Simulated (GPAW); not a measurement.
# [AlH4]− (SMILES [H][Al-]([H])([H])[H]): a chain of runs, part 2 of 2

GPAW 26.7.0. The steps go on from the part before.

**3. Vibrational wavenumbers at revPBE-D3(BJ)/plane waves (scalar-relativistic datasets, plane-wave cutoff 400 eV, shape nonlinear) (run 2)**

Input file relaxed.xyz:

```xyz
5
Lattice="12.0 0.0 0.0 0.0 12.0 0.0 0.0 0.0 12.0" Properties=species:S:1:pos:R:3:forces:R:3 energy=-17.307735274945117 pbc="F F F"
Al       5.49830613       5.62951643       6.03203412       0.00374073      -0.00573760      -0.00195497
H        7.15787681       5.65752131       6.05590857      -0.00547108      -0.00104496       0.00158585
H        4.91502444       7.18312027       6.06833543      -0.00515745       0.00016950       0.00049504
H        4.93857257       4.79674656       7.35552478      -0.00341728      -0.00227739       0.00535619
H        4.97745533       4.87411959       4.64767001      -0.00411659      -0.00222629      -0.00412595
```

Input file vib.py:

```python
from ase.calculators.mixing import SumCalculator
from ase.io import read
from ase.thermochemistry import IdealGasThermo
from ase.vibrations import Vibrations
from dftd3.ase import DFTD3
from gpaw import GPAW, PW

# Atomic positions
atoms = read('relaxed.xyz')

# DFT calculator
calc = GPAW(mode={'name': 'pw', 'ecut': 400},
            xc='revPBE',
            charge=-1,
            occupations={'name': 'fermi-dirac', 'width': 0.05},
            convergence={'density': 1e-05},
            maxiter=150,
            symmetry='off',
            txt='molecule.txt')
atoms.calc = SumCalculator([DFTD3(method='revPBE', damping='d3bj'), calc])

energy = atoms.get_potential_energy()
vib = Vibrations(atoms, delta=0.01)
vib.run()
vib.summary()
freqs = vib.get_frequencies()
zpe = vib.get_zero_point_energy()

thermo = IdealGasThermo(vib_energies=vib.get_energies(), potentialenergy=energy, atoms=atoms, geometry='nonlinear',
                        symmetrynumber=12, spin=0.0, ignore_imag_modes=True)
H = thermo.get_enthalpy(600.0, verbose=False)
S = thermo.get_entropy(600.0, 100000.0, verbose=False)
G = thermo.get_gibbs_energy(temperature=600.0, pressure=100000.0)
```

Command:

```sh
python vib.py
```

Log:

```text
---------------------
  #    meV     cm^-1
---------------------
  0    4.4i     35.4i
  1    4.0i     32.3i
  2    2.6i     20.8i
  3    2.1i     16.9i
  4    1.8i     14.6i
  5    1.5      11.7
  6   89.8     724.4
  7   89.8     724.6
  8   90.9     733.4
  9   91.1     734.6
 10   91.1     734.9
 11  196.6    1585.4
 12  197.0    1589.2
 13  197.4    1591.9
 14  207.3    1671.8
---------------------
Zero-point energy: 0.626 eV
Enthalpy components at T = 600.00 K:
===============================
Enthalpy components at T = 600.00 K:
===============================
E_pot                -17.308 eV
E_ZPE                  0.626 eV
Cv_trans (0->T)        0.078 eV
Cv_rot (0->T)          0.078 eV
Cv_vib (0->T)          0.112 eV
-------------------------------
U                    -16.415 eV
===============================
(C_v -> C_p)           0.052 eV
-------------------------------
H                    -16.363 eV
===============================

Entropy components at T = 600.00 K and P = 100000.0 Pa:
=================================================
{"":15s}{"S":13s}     {"T*S:13s}
S_trans (1 bar)    0.0017228 eV/K        1.034 eV
S_rot              0.0006381 eV/K        0.383 eV
S_elec             0.0000000 eV/K        0.000 eV
S_vib              0.0002766 eV/K        0.166 eV
S (1 bar -> P)    -0.0000000 eV/K       -0.000 eV
-------------------------------------------------
S                  0.0026375 eV/K        1.582 eV
=================================================

Free energy components at T = 600.00 K and P = 100000.0 Pa:
=======================
    H        -16.363 eV
 -T*S         -1.582 eV
-----------------------
    G        -17.946 eV
=======================
```

molecule.txt:

```text
__  _  _
 | _ |_)|_||  |
 |__||  | ||/\| - 26.7.0

units:  Angstrom and eV
cores:  1
OpenMP: False

Versions:
  Python: 3.12.14
  ASE:    3.29.0
  Numpy:  2.5.5
  Scipy:  1.18.1
  Libxc:  7.0.0

        _gpaw.cpython-312-aarch64-linux-gnu.so

Input parameters:
  mode=PW(ecut=400),
  charge=-1,
  convergence={'density': 1e-05},
  maxiter=150,
  occupations=Occupations(name='fermi-dirac', width=0.05),
  symmetry=Symmetry(point_group=False, time_reversal=False),
  xc=XC(name='revPBE')

Diagonalizing LCAO Hamiltonian
Converting LCAO to pw mode
        .----------------------------.
       /|                            |
      / |                            |
     /  |                            |
    /   |                            |
   /    |                            |
  /     |                            |
 *      |                            |
 |      |                            |
 |      |                            |
 |      |       HH                   |
 |      |         Al  H              |
 |      |                            |
 |      |       H                    |
 |      |                            |
 |      .----------------------------.
 |     /                            /
 |    /                            /
 |   /                            /
 |  /                            /
 | /                            /
 |/                            /
 *----------------------------*

Atoms  # Å, Bohr magnetons
|   | symbol |        x |        y |        z |    initial magnetic moments |
|---|--------|----------|----------|----------|-----------------------------|
| 0 |     Al | 5.498306 | 5.629516 | 6.032034 | ( 0.0000,  0.0000,  0.0000) |
| 1 |      H | 7.157877 | 5.657521 | 6.055909 | ( 0.0000,  0.0000,  0.0000) |
| 2 |      H | 4.915024 | 7.183120 | 6.068335 | ( 0.0000,  0.0000,  0.0000) |
| 3 |      H | 4.938573 | 4.796747 | 7.355525 | ( 0.0000,  0.0000,  0.0000) |
| 4 |      H | 4.977455 | 4.874120 | 4.647670 | ( 0.0000,  0.0000,  0.0000) |

Unit cell  # Å
| periodic |         x |         y |         z |   lengths |    angles |
|----------|-----------|-----------|-----------|-----------|-----------|
|       no | 12.000000 |  0.000000 |  0.000000 | 12.000000 | 90.000000 |
|       no |  0.000000 | 12.000000 |  0.000000 | 12.000000 | 90.000000 |
|       no |  0.000000 |  0.000000 | 12.000000 | 12.000000 | 90.000000 |

Number of symmetries: 1
Symmetry operations  # r_c * U_cc + t_c -> r_c
|   | kind |            matrix            |
|---|------|------------------------------|
| 0 |  E   |  1, 0, 0,  0, 1, 0,  0, 0, 1 |

BZ-sampling:
  Number of BZ points: 1
  Number of IBZ points: 1

  Monkhorst-Pack size: [1, 1, 1]
  Monkhorst-Pack shift: [0, 0, 0]

K-points  # in reciprocal-cell coordinates
|   |                                coordinates |     weight |
|---|--------------------------------------------|------------|
| 0 | (  0.00000000,   0.00000000,   0.00000000) | 1.00000000 |

Plane wave coefficients: 15720
Cutoff: 400.0 eV

Spin-components: 1 (collinear spins)
Bands:           8
Projectors:      17
Spin-degeneracy: 2
Datatype:        float64

  Storage: CPU
  Wave functions: 2_012_160 bytes (2_012_160 per core)
  Projectors: 5_533_440 bytes (5_533_440 per core)

Parallelization:
  kpt:    1
  domain: 1
  band:   1

Density:
  Valence electrons: 7.0
  Components: 1
  Grid points: [56 56 56]
  Charge: -1.0  # |e|

Potential:
  Grid points: [56 56 56]

species:
  Al:
    name:    Aluminium
    Z:       13.0
    valence: 3
    core:    10
    charge:  0.0  # [|e|]
    file:    Al.revPBE.gz
    compensation charges:
      type: gauss
      rc: 0.34  # [Å]
      lmax: 2
    cutoffs:
      filter: 1.91  # [Å]
      core: 2.36  # [Å]
    projectors
    | kind |    occ | energy [eV] | rcut [Å] |
    |------|--------|-------------|----------|
    |   3s |  2.000 |      -7.723 |    1.085 |
    |   3p |  1.000 |      -2.699 |    1.085 |
    |    s |        |      19.489 |    1.085 |
    |    p |        |      24.513 |    1.085 |
    |    d |        |       0.000 |    1.085 |

    Using partial waves for Al as LCAO basis

  H:
    name:    Hydrogen
    Z:       1.0
    valence: 1
    core:    0
    charge:  0.0  # [|e|]
    file:    H.revPBE.gz
    compensation charges:
      type: gauss
      rc: 0.15  # [Å]
      lmax: 2
    cutoffs:
      filter: 0.85  # [Å]
      core: 0.53  # [Å]
    projectors
    | kind |    occ | energy [eV] | rcut [Å] |
    |------|--------|-------------|----------|
    |   1s |  1.000 |      -6.547 |    0.476 |
    |    s |        |      20.664 |    0.476 |
    |    p |        |       0.000 |    0.476 |

    Using partial waves for H as LCAO basis

Reference energy: -6656.362908  # eV

eigensolver:
  PPCG
  Converge bands: occupied
  niter=2

density mixing:
  MSR1-Mixer
  Pratt-step length: 0.05
  Maximum mixing coefficient: 0.75
  Old densities: 10
  SVD Regularization: 0.005
  Good broyden scale: 1.0
  Trust region scale: 1.0
  Backstep threshold: 4.0
  History deletion threshold: 6.0
  Fourier metric: weight=20.0, sigma=0.015

occupation numbers:
  Fermi-Dirac:
    width: 0.0500  # eV

poisson solver:
  ecut: 3200.0  # eV
  # using Gaussian-shaped compensation charge: e^(-alpha r^2)
  alpha: 0.089554096691659   # bohr^-2
xc functional:
  name: revPBE with 2 nearest neighbor stencil

Initialization done in: 0.837 s

convergence criteria:
- Maximum integral of absolute [dens]ity change: 1e-05 electrons / valence electron
- Maximum [total energy] change in last 3 cyles: 0.0005 eV / valence electron
- Maximum integral of absolute [eigenst]ate change: 4e-08 eV^2 / valence electron
maximum number of iterations: 150

SCF iterations
|iter     |     time |      energy | eigst |  dens |
|---------|----------|-------------|-------|-------|
|iter:   1| 00:00:01 |  -17.519916 | -0.15 |       |
|iter:   2| 00:00:01 |  -17.472550 | -1.81 | -0.61 |
|iter:   3| 00:00:02 |  -17.182514 | -1.24 | -0.64 |
[... 7 lines of this table left out ...]
|iter:  11| 00:00:07 |  -17.198633c| -8.39c| -5.57c|

Converged in 11 steps
SCF loop duration: 6.485 s (0.590 s/step)
Energy contributions relative to reference atoms: (reference = -6656.362908)

Energy contributions:
  Kinetic:          17.395345
  Coulomb:         -15.708403
  Zero:             -0.011974
  External:          0.000000
  Xc:              -18.873601
  Entropy:          -0.000000
  Spinorbit:         0.000000
  ----------------------------
  Free energy:     -17.198633
  Extrapolated:    -17.198633

dipole moment: (-5.486720, -5.619419, -6.032324)  # |e|*Ang

Fermi level: 0.933
Eigenvalues  # (at kpt = [0.000, 0.000, 0.000])
| band index |      eig [eV] | occ [0-2] |
|------------|---------------|-----------|
|          0 |        -4.188 |     2.000 |
|          1 |        -0.990 |     2.000 |
|          2 |        -0.989 |     2.000 |
[... 4 lines of this table left out ...]
|          7 |         3.209 |     0.000 |

Gap: 3.115 eV
Transition (v -> c):
  (s=0, k=0, n=3, [0.00, 0.00, 0.00]) -> (s=0, k=0, n=4, [0.00, 0.00, 0.00])
No difference between direct/indirect transitions
vacuum-level: 2.091  # V

Forces  # eV/Ang
|        x |        y |        z |
|----------|----------|----------|
|  0.00365 | -0.00590 | -0.00200 |  # Al   0
|  0.00372 | -0.00085 |  0.00174 |  # H    1
| -0.00841 |  0.00881 |  0.00072 |  # H    2
| -0.00654 | -0.00685 |  0.01271 |  # H    3
| -0.00703 | -0.00637 | -0.01178 |  # H    4

Force computation time: 0.429  # s
        .----------------------------.
       /|                            |
      /
[... cut ...]
                           /
 |/                            /
 *----------------------------*

Atoms  # Å, Bohr magnetons
|   | symbol |        x |        y |        z |    initial magnetic moments |
|---|--------|----------|----------|----------|-----------------------------|
| 0 |     Al | 5.498306 | 5.629516 | 6.032034 | ( 0.0000,  0.0000,  0.0000) |
| 1 |      H | 7.157877 | 5.657521 | 6.055909 | ( 0.0000,  0.0000,  0.0000) |
| 2 |      H | 4.915024 | 7.183120 | 6.068335 | ( 0.0000,  0.0000,  0.0000) |
| 3 |      H | 4.938573 | 4.796747 | 7.355525 | ( 0.0000,  0.0000,  0.0000) |
| 4 |      H | 4.977455 | 4.874120 | 4.637670 | ( 0.0000,  0.0000,  0.0000) |

Unit cell  # Å
| periodic |         x |         y |         z |   lengths |    angles |
|----------|-----------|-----------|-----------|-----------|-----------|
|       no | 12.000000 |  0.000000 |  0.000000 | 12.000000 | 90.000000 |
|       no |  0.000000 | 12.000000 |  0.000000 | 12.000000 | 90.000000 |
|       no |  0.000000 |  0.000000 | 12.000000 | 12.000000 | 90.000000 |

Initialization done in: 0.507 s

convergence criteria:
- Maximum integral of absolute [dens]ity change: 1e-05 electrons / valence electron
- Maximum [total energy] change in last 3 cyles: 0.0005 eV / valence electron
- Maximum integral of absolute [eigenst]ate change: 4e-08 eV^2 / valence electron
maximum number of iterations: 150

SCF iterations
|iter     |     time |      energy | eigst |  dens |
|---------|----------|-------------|-------|-------|
|iter:   1| 00:02:41 |  -17.198695c| -3.81 |       |
|iter:   2| 00:02:42 |  -17.198647c| -5.61 | -2.49 |
|iter:   3| 00:02:43 |  -17.198434c| -4.76 | -2.53 |
[... 4 lines of this table left out ...]
|iter:   8| 00:02:46 |  -17.198413c| -8.68c| -5.29c|

Converged in 8 steps
SCF loop duration: 4.662 s (0.583 s/step)
Energy contributions relative to reference atoms: (reference = -6656.362908)

Energy contributions:
  Kinetic:          17.209319
  Coulomb:         -15.562776
  Zero:             -0.011919
  External:          0.000000
  Xc:              -18.833037
  Entropy:          -0.000000
  Spinorbit:         0.000000
  ----------------------------
  Free energy:     -17.198413
  Extrapolated:    -17.198413

dipole moment: (-5.485811, -5.618108, -6.025980)  # |e|*Ang

Fermi level: 0.933
Eigenvalues  # (at kpt = [0.000, 0.000, 0.000])
| band index |      eig [eV] | occ [0-2] |
|------------|---------------|-----------|
|          0 |        -4.186 |     2.000 |
|          1 |        -0.997 |     2.000 |
|          2 |        -0.989 |     2.000 |
[... 4 lines of this table left out ...]
|          7 |         3.209 |     0.000 |

Gap: 3.112 eV
Transition (v -> c):
  (s=0, k=0, n=3, [0.00, 0.00, 0.00]) -> (s=0, k=0, n=4, [0.00, 0.00, 0.00])
No difference between direct/indirect transitions
vacuum-level: 2.091  # V

Forces  # eV/Ang
|        x |        y |        z |
|----------|----------|----------|
| -0.01365 | -0.03096 | -0.06331 |  # Al   0
|  0.00145 | -0.00175 |  0.00215 |  # H    1
| -0.00843 |  0.00636 |  0.00110 |  # H    2
| -0.00778 | -0.00860 |  0.00564 |  # H    3
|  0.01372 |  0.02373 |  0.05554 |  # H    4

Force computation time: 0.489  # s
        .----------------------------.
       /|                            |
      / |                            |
     /  |                            |
    /   |                            |
   /    |                            |
  /     |                            |
 *      |                            |
 |      |                            |
 |      |                            |
 |      |       HH                   |
 |      |         Al  H              |
 |      |                            |
 |      |       H                    |
 |      |                            |
 |      .----------------------------.
 |     /                            /
 |    /                            /
 |   /                            /
 |  /                            /
 | /                            /
 |/                            /
 *----------------------------*

Atoms  # Å, Bohr magnetons
|   | symbol |        x |        y |        z |    initial magnetic moments |
|---|--------|----------|----------|----------|-----------------------------|
| 0 |     Al | 5.498306 | 5.629516 | 6.032034 | ( 0.0000,  0.0000,  0.0000) |
| 1 |      H | 7.157877 | 5.657521 | 6.055909 | ( 0.0000,  0.0000,  0.0000) |
| 2 |      H | 4.915024 | 7.183120 | 6.068335 | ( 0.0000,  0.0000,  0.0000) |
| 3 |      H | 4.938573 | 4.796747 | 7.355525 | ( 0.0000,  0.0000,  0.0000) |
| 4 |      H | 4.977455 | 4.874120 | 4.657670 | ( 0.0000,  0.0000,  0.0000) |

Unit cell  # Å
| periodic |         x |         y |         z |   lengths |    angles |
|----------|-----------|-----------|-----------|-----------|-----------|
|       no | 12.000000 |  0.000000 |  0.000000 | 12.000000 | 90.000000 |
|       no |  0.000000 | 12.000000 |  0.000000 | 12.000000 | 90.000000 |
|       no |  0.000000 |  0.000000 | 12.000000 | 12.000000 | 90.000000 |

Initialization done in: 0.537 s

convergence criteria:
- Maximum integral of absolute [dens]ity change: 1e-05 electrons / valence electron
- Maximum [total energy] change in last 3 cyles: 0.0005 eV / valence electron
- Maximum integral of absolute [eigenst]ate change: 4e-08 eV^2 / valence electron
maximum number of iterations: 150

SCF iterations
|iter     |     time |      energy | eigst |  dens |
|---------|----------|-------------|-------|-------|
|iter:   1| 00:02:47 |  -17.198664c| -3.54 |       |
|iter:   2| 00:02:48 |  -17.198581c| -5.39 | -2.36 |
|iter:   3| 00:02:48 |  -17.198209c| -4.52 | -2.40 |
[... 4 lines of this table left out ...]
|iter:   8| 00:02:52 |  -17.198171c| -8.91c| -5.12c|

Converged in 8 steps
SCF loop duration: 4.772 s (0.596 s/step)
Energy contributions relative to reference atoms: (reference = -6656.362908)

Energy contributions:
  Kinetic:          17.584444
  Coulomb:         -15.856079
  Zero:             -0.012041
  External:          0.000000
  Xc:              -18.914495
  Entropy:          -0.000000
  Spinorbit:         0.000000
  ----------------------------
  Free energy:     -17.198171
  Extrapolated:    -17.198171

dipole moment: (-5.487611, -5.620710, -6.038624)  # |e|*Ang

Fermi level: 0.933
Eigenvalues  # (at kpt = [0.000, 0.000, 0.000])
| band index |      eig [eV] | occ [0-2] |
|------------|---------------|-----------|
|          0 |        -4.191 |     2.000 |
|          1 |        -0.995 |     2.000 |
|          2 |        -0.983 |     2.000 |
[... 4 lines of this table left out ...]
|          7 |         3.209 |     0.000 |

Gap: 3.111 eV
Transition (v -> c):
  (s=0, k=0, n=3, [0.00, 0.00, 0.00]) -> (s=0, k=0, n=4, [0.00, 0.00, 0.00])
No difference between direct/indirect transitions
vacuum-level: 2.090  # V

Forces  # eV/Ang
|        x |        y |        z |
|----------|----------|----------|
|  0.02192 |  0.02061 |  0.06127 |  # Al   0
|  0.00595 |  0.00004 |  0.00128 |  # H    1
| -0.00840 |  0.01123 |  0.00031 |  # H    2
| -0.00529 | -0.00509 |  0.01984 |  # H    3
| -0.02879 | -0.03791 | -0.08099 |  # H    4

Force computation time: 0.493  # s

timing:  # [seconds]
  Total:  172.472  # ━━━━━━━━━━━━━━━━━━━━━━━━━━━━━━━━━━━━━━━━━━━━━━━━━━━━━━━━
  Init:     0.837  # ╸
  SCF:    141.751  # ━━━━━━━━━━━━━━━━━━━━━━━━━━━━━━━━━━━━━━━━━━━━━━
  Forces:  13.926  # ━━━━╸
  Move:    15.192  # ━━━━━
```

Run time: 2.9 min. Hardware: 1 thread of Arm Neoverse V2, shared host; peak memory 0.48 GiB.

**4. Summary of results**

This closing draws on all 2 parts.

| quantity | value |
| --- | --- |
| run 1, revPBE-D3(BJ)/plane waves: energy as printed (from the program's reference atoms) | -17.3077 eV |
| run 1, revPBE-D3(BJ)/plane waves: dispersion energy | -10.53 kJ/mol |
| run 2, revPBE-D3(BJ)/plane waves: lowest harmonic wavenumber | 724 cm⁻¹ |
| run 2, revPBE-D3(BJ)/plane waves: highest harmonic wavenumber | 1672 cm⁻¹ |
| run 2, revPBE-D3(BJ)/plane waves: zero-point energy | 60.4 kJ/mol |
| run 2, revPBE-D3(BJ)/plane waves: ideal-gas entropy at 600 K and 100000 Pa (symmetry number 12 as used) | 60.8 cal/(mol K) |

What this shows: The optimisation (run 1, revPBE-D3(BJ)/plane waves) took 9 steps and changed the energy by -0.078 eV. All 9 modes (run 2, revPBE-D3(BJ)/plane waves) are real, so the shape is a minimum at this level.
